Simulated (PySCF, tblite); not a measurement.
# C₂H₅N: changes of charge, part 3 of 3

tblite 0.8.0 and PySCF 2.14.0. Atoms count from 0. The steps go on from the part before.

## Step 26: Single point (C₂H₅N): CAM-B3LYP-D3(BJ)/pcseg-2

Geometry: PBE0-D3(BJ)/def2-SVP, that of another charge or spin state.

What the job is given:

```
{"job": {"kind": "sp", "xc": "CAM-B3LYP", "basis": "pcseg-2", "d3": "d3bj", "grid": 2}, "charge": 0, "multiplicity": 1}
C      0.896786    -0.172853     0.055831
C     -0.433592     0.493499    -0.067950
N     -1.533234    -0.079406    -0.097982
H      1.386165     0.245118     0.952162
H      1.495429     0.133450    -0.818994
H      0.824920    -1.264366     0.120172
H     -0.463963     1.602577    -0.140988
H     -2.123813    -0.915741    -0.079917
```

What it wrote:

```text
coarse grid: 6336 points
cycle   1  E = -133.8577007396  dE =  2.567e-01  |g| = 4.198e-01  |ddm| = 1.948e+00
cycle   2  E = -133.8362506454  dE =  2.145e-02  |g| = 5.538e-01  |ddm| = 8.503e-01
cycle   3  E = -133.8986310630  dE = -6.238e-02  |g| = 5.579e-02  |ddm| = 4.887e-01
cycle   4  E = -133.8993022830  dE = -6.712e-04  |g| = 2.401e-02  |ddm| = 4.746e-02
cycle   5  E = -133.8994435614  dE = -1.413e-04  |g| = 3.772e-03  |ddm| = 2.688e-02
cycle   6  E = -133.8994479634  dE = -4.402e-06  |g| = 9.200e-04  |ddm| = 1.018e-02
final grid: 60272 points
cycle   7  E = -133.9062848655  dE = -2.989e-05  |g| = 2.788e-03  |ddm| = 1.813e-02
cycle   8  E = -133.9062854494  dE = -5.838e-07  |g| = 2.347e-03  |ddm| = 4.447e-03
cycle   9  E = -133.9062867696  dE = -1.320e-06  |g| = 1.181e-04  |ddm| = 1.916e-03
cycle  10  E = -133.9062867740  dE = -4.409e-09  |g| = 8.716e-05  |ddm| = 2.486e-04
converged SCF energy = -133.9062867740
```

Wall time 2.5 s (1 thread of Arm Neoverse V2, shared host); peak memory 0.57 GiB.

## Step 27: Single point (C₂H₅N+ (doublet), CC=[NH+]): CAM-B3LYP-D3(BJ)/pcseg-2

Geometry: PBE0-D3(BJ)/def2-SVP.

Settings changed since step 26:

```diff
@@ -1,2 +1,2 @@
-{"job": {"kind": "sp", "xc": "CAM-B3LYP", "basis": "pcseg-2", "d3": "d3bj", "grid": 2}, "charge": 0, "multiplicity": 1}
+{"job": {"kind": "sp", "xc": "CAM-B3LYP", "basis": "pcseg-2", "d3": "d3bj", "grid": 2}, "charge": 1, "multiplicity": 2}
 C      0.896786    -0.172853     0.055831
```

What it wrote:

```text
final grid: 60272 points
cycle   1  E = -133.5001240916  dE =  1.261e-02  |g| = 4.688e-01  |ddm| = 5.535e-01
cycle   2  E = -133.4226911763  dE =  7.743e-02  |g| = 6.122e-01  |ddm| = 5.324e-01
cycle   3  E = -133.5876639158  dE = -1.650e-01  |g| = 6.430e-02  |ddm| = 3.377e-01
cycle   4  E = -133.5898210166  dE = -2.157e-03  |g| = 1.676e-02  |ddm| = 5.071e-02
cycle   5  E = -133.5901403741  dE = -3.194e-04  |g| = 5.534e-03  |ddm| = 1.827e-02
cycle   6  E = -133.5902139572  dE = -7.358e-05  |g| = 2.255e-03  |ddm| = 1.033e-02
cycle   7  E = -133.5902284611  dE = -1.450e-05  |g| = 1.062e-03  |ddm| = 5.106e-03
cycle   8  E = -133.5902309480  dE = -2.487e-06  |g| = 5.915e-04  |ddm| = 1.851e-03
cycle   9  E = -133.5902319791  dE = -1.031e-06  |g| = 2.393e-04  |ddm| = 1.336e-03
cycle  10  E = -133.5902322134  dE = -2.344e-07  |g| = 7.695e-05  |ddm| = 7.928e-04
cycle  11  E = -133.5902322306  dE = -1.717e-08  |g| = 2.523e-05  |ddm| = 2.204e-04
cycle  12  E = -133.5902322313  dE = -7.216e-10  |g| = 2.044e-05  |ddm| = 4.494e-05
converged SCF energy = -133.5902322313
```

Run time: 6.4 s. Hardware: 1 thread of Arm Neoverse V2, shared host; peak memory 0.59 GiB.

## Step 28: Changes of charge: CAM-B3LYP-D3(BJ)/pcseg-2

This step combines the energies above: geometries from PBE0-D3(BJ)/def2-SVP, zero-point and thermal terms from PBE0-D3(BJ)/def2-SVP.

What the job is given:

```
{"job": {"kind": "rx", "dirs": [1], "geom": {"xc": "PBE0", "basis": "def2-SVP", "d3": "d3bj", "grid": 1}, "hess": 1, "level": {"xc": "CAM-B3LYP", "basis": "pcseg-2", "d3": "d3bj"}}, "charge": 0, "multiplicity": 1}
C      0.806213    -0.153048     0.050665
C     -0.523544     0.524463    -0.066697
N     -1.673407    -0.005894    -0.105206
H      1.339450     0.200790     0.948374
H      1.443638     0.100123    -0.812488
H      0.702754    -1.247321     0.107077
H     -0.483046     1.628010    -0.126394
H     -1.590128    -1.028622    -0.042535
```

Output (the driver's rows laid out field by field):

```text
ionisation and electron attachment, CAM-B3LYP-D3(BJ)/pcseg-2 // PBE0-D3(BJ)/def2-SVP

row 1
  change                  oxidation
  charge                  1
  multiplicity            2
  vertical_ev             10.1938
  vertical_s2             0.76
  formula                 C2H5N
  smiles                  CC=[NH+]
  kept                    yes
  pieces                  1
  point_group             Cs
  adiabatic_electronic_ev 9.4385
  adiabatic_ev            9.3495
  free_energy_ev          9.3268
  s2                      0.759
  bonds_moved             1 2 1.267 1.24; 1 6 1.106 1.112
  spin_on                 2 N 0.94; 0 C 0.105; 1 C -0.1
  charge_moved            2 N 0.406; 7 H 0.148; 6 H 0.119; 1 C 0.112
  vertical_back_ev        8.6003
  relaxation_parent_ev    0.8382
  relaxation_ion_ev       0.7554
  reorganisation_ev       1.5936
```

Wall time 19 s (1 thread of Arm Neoverse V2, shared host); peak memory 0.59 GiB.

Energy taken up on oxidation, or given off on reduction (eV; adiabatic with zero-point energy):

| change | product | vertical | adiabatic | free energy | reorganisation | ⟨S²⟩ |
| --- | --- | --- | --- | --- | --- | --- |
| oxidation (multiplicity 2) | CC=[NH+] | 10.19 | 9.35 | 9.33 | 1.59 | 0.76 |

On oxidation to multiplicity 2 charge changes most on N2 (+0.41 e), H7 (+0.15 e), H6 (+0.12 e); the spin sits on N2 (0.94), C0 (0.10), C1 (-0.10); the bond C1–N2 goes from 1.267 to 1.240 Å.

## Step 29: Single point (C2H5N): wB97X-D3(BJ)/def2-TZVPP

Geometry: PBE0-D3(BJ)/def2-SVP.

What the job is given:

```
{"job": {"kind": "sp", "xc": "wB97X", "basis": "def2-TZVPP", "d3": "d3bj", "grid": 2}, "charge": 0, "multiplicity": 1}
C      0.806213    -0.153048     0.050665
C     -0.523544     0.524463    -0.066697
N     -1.673407    -0.005894    -0.105206
H      1.339450     0.200790     0.948374
H      1.443638     0.100123    -0.812488
H      0.702754    -1.247321     0.107077
H     -0.483046     1.628010    -0.126394
H     -1.590128    -1.028622    -0.042535
```

What it wrote:

```text
coarse grid: 6336 points
cycle   1  E = -134.0366735451  dE =  2.257e-01  |g| = 3.871e-01  |ddm| = 1.919e+00
cycle   2  E = -134.0358808763  dE =  7.927e-04  |g| = 4.515e-01  |ddm| = 5.495e-01
cycle   3  E = -134.0755571158  dE = -3.968e-02  |g| = 3.161e-02  |ddm| = 2.717e-01
cycle   4  E = -134.0758894092  dE = -3.323e-04  |g| = 1.469e-02  |ddm| = 5.489e-02
cycle   5  E = -134.0759577510  dE = -6.834e-05  |g| = 4.439e-03  |ddm| = 2.639e-02
cycle   6  E = -134.0759654207  dE = -7.670e-06  |g| = 1.277e-03  |ddm| = 1.112e-02
final grid: 60272 points
cycle   7  E = -134.0653536333  dE = -3.119e-05  |g| = 2.267e-03  |ddm| = 4.481e-02
cycle   8  E = -134.0653544735  dE = -8.403e-07  |g| = 1.288e-03  |ddm| = 4.435e-03
cycle   9  E = -134.0653548445  dE = -3.709e-07  |g| = 2.303e-04  |ddm| = 9.402e-04
cycle  10  E = -134.0653548580  dE = -1.351e-08  |g| = 1.548e-04  |ddm| = 4.098e-04
cycle  11  E = -134.0653548629  dE = -4.917e-09  |g| = 1.927e-05  |ddm| = 1.369e-04
converged SCF energy = -134.0653548629
```

It took 2.6 s on 1 thread of Arm Neoverse V2, shared host; peak memory 0.57 GiB.

## Step 30: Single point (C2H5N+ (doublet)): wB97X-D3(BJ)/def2-TZVPP

Geometry: PBE0-D3(BJ)/def2-SVP, that of another charge or spin state.

Settings changed since step 29:

```diff
@@ -1,2 +1,2 @@
-{"job": {"kind": "sp", "xc": "wB97X", "basis": "def2-TZVPP", "d3": "d3bj", "grid": 2}, "charge": 0, "multiplicity": 1}
+{"job": {"kind": "sp", "xc": "wB97X", "basis": "def2-TZVPP", "d3": "d3bj", "grid": 2}, "charge": 1, "multiplicity": 2}
 C      0.806213    -0.153048     0.050665
```

What it wrote:

```text
final grid: 60272 points
cycle   1  E = -133.6271179901  dE = -1.213e-02  |g| = 3.924e-01  |ddm| = 4.441e-01
cycle   2  E = -133.5983514801  dE =  2.877e-02  |g| = 4.604e-01  |ddm| = 3.695e-01
cycle   3  E = -133.6870710140  dE = -8.872e-02  |g| = 4.205e-02  |ddm| = 2.171e-01
cycle   4  E = -133.6882146420  dE = -1.144e-03  |g| = 1.292e-02  |ddm| = 2.971e-02
cycle   5  E = -133.6886157788  dE = -4.011e-04  |g| = 6.593e-03  |ddm| = 2.042e-02
cycle   6  E = -133.6888025491  dE = -1.868e-04  |g| = 2.583e-03  |ddm| = 1.829e-02
cycle   7  E = -133.6888334289  dE = -3.088e-05  |g| = 9.501e-04  |ddm| = 8.959e-03
cycle   8  E = -133.6888361896  dE = -2.761e-06  |g| = 4.987e-04  |ddm| = 2.184e-03
cycle   9  E = -133.6888368535  dE = -6.639e-07  |g| = 2.631e-04  |ddm| = 8.526e-04
cycle  10  E = -133.6888371261  dE = -2.726e-07  |g| = 1.079e-04  |ddm| = 7.611e-04
cycle  11  E = -133.6888371609  dE = -3.484e-08  |g| = 4.478e-05  |ddm| = 2.458e-04
cycle  12  E = -133.6888371675  dE = -6.554e-09  |g| = 2.606e-05  |ddm| = 1.094e-04
converged SCF energy = -133.6888371675
```

Run time: 6.5 s. Hardware: 1 thread of Arm Neoverse V2, shared host; peak memory 0.6 GiB.

## Step 31: Single point (C₂H₅N): wB97X-D3(BJ)/def2-TZVPP

Geometry: PBE0-D3(BJ)/def2-SVP, that of another charge or spin state.

What the job is given:

```
{"job": {"kind": "sp", "xc": "wB97X", "basis": "def2-TZVPP", "d3": "d3bj", "grid": 2}, "charge": 0, "multiplicity": 1}
C      0.896786    -0.172853     0.055831
C     -0.433592     0.493499    -0.067950
N     -1.533234    -0.079406    -0.097982
H      1.386165     0.245118     0.952162
H      1.495429     0.133450    -0.818994
H      0.824920    -1.264366     0.120172
H     -0.463963     1.602577    -0.140988
H     -2.123813    -0.915741    -0.079917
```

What it wrote:

```text
coarse grid: 6336 points
cycle   1  E = -134.0030595324  dE =  2.888e-01  |g| = 4.043e-01  |ddm| = 1.989e+00
cycle   2  E = -134.0024514443  dE =  6.081e-04  |g| = 4.572e-01  |ddm| = 7.344e-01
cycle   3  E = -134.0426046462  dE = -4.015e-02  |g| = 3.309e-02  |ddm| = 4.087e-01
cycle   4  E = -134.0429522690  dE = -3.476e-04  |g| = 1.682e-02  |ddm| = 6.055e-02
cycle   5  E = -134.0430340448  dE = -8.178e-05  |g| = 4.164e-03  |ddm| = 3.094e-02
cycle   6  E = -134.0430419315  dE = -7.887e-06  |g| = 1.143e-03  |ddm| = 1.735e-02
final grid: 60272 points
cycle   7  E = -134.0324447693  dE = -3.062e-05  |g| = 2.119e-03  |ddm| = 4.388e-02
cycle   8  E = -134.0324455632  dE = -7.939e-07  |g| = 1.258e-03  |ddm| = 5.256e-03
cycle   9  E = -134.0324459185  dE = -3.553e-07  |g| = 2.922e-04  |ddm| = 1.057e-03
cycle  10  E = -134.0324459409  dE = -2.237e-08  |g| = 1.866e-04  |ddm| = 7.234e-04
cycle  11  E = -134.0324459486  dE = -7.684e-09  |g| = 2.498e-05  |ddm| = 3.517e-04
converged SCF energy = -134.0324459486
```

It took 2.7 s on 1 thread of Arm Neoverse V2, shared host; peak memory 0.58 GiB.

## Step 32: Single point (C₂H₅N+ (doublet), CC=[NH+]): wB97X-D3(BJ)/def2-TZVPP

Geometry: PBE0-D3(BJ)/def2-SVP.

Settings changed since step 31:

```diff
@@ -1,2 +1,2 @@
-{"job": {"kind": "sp", "xc": "wB97X", "basis": "def2-TZVPP", "d3": "d3bj", "grid": 2}, "charge": 0, "multiplicity": 1}
+{"job": {"kind": "sp", "xc": "wB97X", "basis": "def2-TZVPP", "d3": "d3bj", "grid": 2}, "charge": 1, "multiplicity": 2}
 C      0.896786    -0.172853     0.055831
```

What it wrote:

```text
final grid: 60272 points
cycle   1  E = -133.6606859674  dE = -2.106e-02  |g| = 3.750e-01  |ddm| = 5.258e-01
cycle   2  E = -133.6503903621  dE =  1.030e-02  |g| = 3.963e-01  |ddm| = 3.300e-01
cycle   3  E = -133.7146988404  dE = -6.431e-02  |g| = 3.809e-02  |ddm| = 1.919e-01
cycle   4  E = -133.7155851623  dE = -8.863e-04  |g| = 1.122e-02  |ddm| = 2.746e-02
cycle   5  E = -133.7158520330  dE = -2.669e-04  |g| = 4.762e-03  |ddm| = 1.828e-02
cycle   6  E = -133.7159285959  dE = -7.656e-05  |g| = 1.755e-03  |ddm| = 1.109e-02
cycle   7  E = -133.7159385070  dE = -9.911e-06  |g| = 8.275e-04  |ddm| = 3.943e-03
cycle   8  E = -133.7159403568  dE = -1.850e-06  |g| = 4.654e-04  |ddm| = 1.518e-03
cycle   9  E = -133.7159410398  dE = -6.830e-07  |g| = 2.227e-04  |ddm| = 9.301e-04
cycle  10  E = -133.7159412571  dE = -2.173e-07  |g| = 6.483e-05  |ddm| = 7.383e-04
cycle  11  E = -133.7159412690  dE = -1.196e-08  |g| = 2.054e-05  |ddm| = 1.658e-04
cycle  12  E = -133.7159412698  dE = -7.490e-10  |g| = 1.185e-05  |ddm| = 4.293e-05
converged SCF energy = -133.7159412698
```

It took 6.7 s on 1 thread of Arm Neoverse V2, shared host; peak memory 0.6 GiB.

## Step 33: Single point (C₂H₅N): wB97X-D3(BJ)/def2-TZVPP in acetonitrile

Geometry: PBE0-D3(BJ)/def2-SVP.

What the job is given:

```
{"job": {"kind": "sp", "xc": "wB97X", "basis": "def2-TZVPP", "d3": "d3bj", "grid": 2, "solvent": "acetonitrile"}, "charge": 0, "multiplicity": 1}
C      0.806213    -0.153048     0.050665
C     -0.523544     0.524463    -0.066697
N     -1.673407    -0.005894    -0.105206
H      1.339450     0.200790     0.948374
H      1.443638     0.100123    -0.812488
H      0.702754    -1.247321     0.107077
H     -0.483046     1.628010    -0.126394
H     -1.590128    -1.028622    -0.042535
```

What it wrote:

```text
final grid: 60272 points
cycle   1  E = -134.0738079459  dE = -1.191e-03  |g| = 3.061e-02  |ddm| = 1.823e-01
cycle   2  E = -134.0739149752  dE = -1.070e-04  |g| = 2.972e-02  |ddm| = 6.757e-02
cycle   3  E = -134.0740978312  dE = -1.829e-04  |g| = 4.696e-03  |ddm| = 1.971e-02
cycle   4  E = -134.0741127938  dE = -1.496e-05  |g| = 1.123e-03  |ddm| = 2.468e-02
cycle   5  E = -134.0741135734  dE = -7.795e-07  |g| = 3.942e-04  |ddm| = 5.229e-03
cycle   6  E = -134.0741136387  dE = -6.532e-08  |g| = 1.043e-04  |ddm| = 1.221e-03
cycle   7  E = -134.0741136454  dE = -6.715e-09  |g| = 2.136e-05  |ddm| = 5.185e-04
converged SCF energy = -134.0741136454
```

Run time: 2.8 s. Hardware: 1 thread of Arm Neoverse V2, shared host; peak memory 0.6 GiB.

## Step 34: Single point (C2H5N+ (doublet), CC=[NH+]): wB97X-D3(BJ)/def2-TZVPP in acetonitrile

Geometry: PBE0-D3(BJ)/def2-SVP.

What the job is given:

```
{"job": {"kind": "sp", "xc": "wB97X", "basis": "def2-TZVPP", "d3": "d3bj", "grid": 2, "solvent": "acetonitrile"}, "charge": 1, "multiplicity": 2}
C      0.896786    -0.172853     0.055831
C     -0.433592     0.493499    -0.067950
N     -1.533234    -0.079406    -0.097982
H      1.386165     0.245118     0.952162
H      1.495429     0.133450    -0.818994
H      0.824920    -1.264366     0.120172
H     -0.463963     1.602577    -0.140988
H     -2.123813    -0.915741    -0.079917
```

What it wrote:

```text
final grid: 60272 points
cycle   1  E = -133.8203774855  dE = -5.919e-04  |g| = 7.399e-03  |ddm| = 7.239e-02
cycle   2  E = -133.8204304360  dE = -5.295e-05  |g| = 3.297e-03  |ddm| = 1.822e-02
cycle   3  E = -133.8204385384  dE = -8.102e-06  |g| = 2.148e-03  |ddm| = 5.216e-03
cycle   4  E = -133.8204416990  dE = -3.161e-06  |g| = 5.492e-04  |ddm| = 3.008e-03
cycle   5  E = -133.8204420711  dE = -3.721e-07  |g| = 2.196e-04  |ddm| = 8.773e-04
cycle   6  E = -133.8204421392  dE = -6.811e-08  |g| = 7.936e-05  |ddm| = 2.895e-04
cycle   7  E = -133.8204421541  dE = -1.493e-08  |g| = 2.846e-05  |ddm| = 1.711e-04
cycle   8  E = -133.8204421564  dE = -2.238e-09  |g| = 1.673e-05  |ddm| = 5.263e-05
converged SCF energy = -133.8204421564
```

It took 5 s on 1 thread of Arm Neoverse V2, shared host; peak memory 0.61 GiB.

## Step 35: Changes of charge: wB97X-D3(BJ)/def2-TZVPP

This step combines the energies above: geometries from PBE0-D3(BJ)/def2-SVP, zero-point and thermal terms from PBE0-D3(BJ)/def2-SVP.

What the job is given:

```
{"job": {"kind": "rx", "dirs": [1], "geom": {"xc": "PBE0", "basis": "def2-SVP", "d3": "d3bj", "grid": 1}, "hess": 1, "level": {"xc": "wB97X", "basis": "def2-TZVPP", "d3": "d3bj", "solvents": ["acetonitrile"]}}, "charge": 0, "multiplicity": 1}
C      0.806213    -0.153048     0.050665
C     -0.523544     0.524463    -0.066697
N     -1.673407    -0.005894    -0.105206
H      1.339450     0.200790     0.948374
H      1.443638     0.100123    -0.812488
H      0.702754    -1.247321     0.107077
H     -0.483046     1.628010    -0.126394
H     -1.590128    -1.028622    -0.042535
```

Output (the driver's rows laid out field by field):

```text
ionisation and electron attachment, wB97X-D3(BJ)/def2-TZVPP // PBE0-D3(BJ)/def2-SVP

row 1
  change                  oxidation
  charge                  1
  multiplicity            2
  vertical_ev             10.2456
  vertical_s2             0.76
  formula                 C2H5N
  smiles                  CC=[NH+]
  kept                    yes
  pieces                  1
  point_group             Cs
  adiabatic_electronic_ev 9.508
  adiabatic_ev            9.4191
  free_energy_ev          9.3964
  s2                      0.758
  bonds_moved             1 2 1.267 1.24; 1 6 1.106 1.112
  spin_on                 2 N 0.937; 0 C 0.104; 1 C -0.095
  charge_moved            2 N 0.404; 7 H 0.15; 6 H 0.121; 1 C 0.114
  vertical_back_ev        8.6125
  relaxation_parent_ev    0.8955
  relaxation_ion_ev       0.7375
  reorganisation_ev       1.633
  solution                solvent acetonitrile, absolute_potential_v 6.7911, solvation_parent_kj -23.0, solvation_ion_kj -274.37
```

Wall time 27 s (1 thread of Arm Neoverse V2, shared host); peak memory 0.61 GiB.

Energy taken up on oxidation, or given off on reduction (eV; adiabatic with zero-point energy):

| change | product | vertical | adiabatic | free energy | reorganisation | ⟨S²⟩ |
| --- | --- | --- | --- | --- | --- | --- |
| oxidation (multiplicity 2) | CC=[NH+] | 10.25 | 9.42 | 9.40 | 1.63 | 0.76 |

On oxidation to multiplicity 2 charge changes most on N2 (+0.40 e), H7 (+0.15 e), H6 (+0.12 e); the spin sits on N2 (0.94), C0 (0.10), C1 (-0.10); the bond C1–N2 goes from 1.267 to 1.240 Å; the absolute potential is 6.79 V in acetonitrile.

## Step 36: Outcome

This closing draws on all 3 parts.

```
                                     quantity                                 value
    strongest single infrared mode (GFN2-xTB)                 1755 cm⁻¹, 184 km/mol
                 zero-point energy (GFN2-xTB)                         42.0 kcal/mol
                                  point group                                    Cs
         rotational constants (main isotopes)                 50.53, 9.84, 8.68 GHz
        surface potential, least and greatest                    -1.98 V and 1.34 V
ionisation energy (wB97X-D3(BJ)/ma-def2-TZVP)  vertical 10.26 eV, adiabatic 9.43 eV
  ionisation energy (wB97X-D3(BJ)/def2-TZVPD)  vertical 10.26 eV, adiabatic 9.43 eV
 ionisation energy (CAM-B3LYP-D3(BJ)/pcseg-2)  vertical 10.19 eV, adiabatic 9.35 eV
  ionisation energy (wB97X-D3(BJ)/def2-TZVPP)  vertical 10.25 eV, adiabatic 9.42 eV
```

In words: No mode is imaginary among the 18: a minimum at this level. The strongest single mode, at 1755 cm⁻¹, moves mainly C1 and N2. Unscaled tight-binding wavenumbers are off by several per cent, some by more. Its intensities can rank the bands wrongly. The optimisation took 2 steps and gained 0.039 eV; among the close pairs (by a distance rule), C1–H6 changed most, from 1.088 to 1.106 Å (PBE0/def2-SVP). At wB97X-D3(BJ)/ma-def2-TZVP, relaxation with the zero-point term after oxidation moves the energy taken up from 10.26 eV (vertical) to 9.43 eV (adiabatic, with zero-point energy).
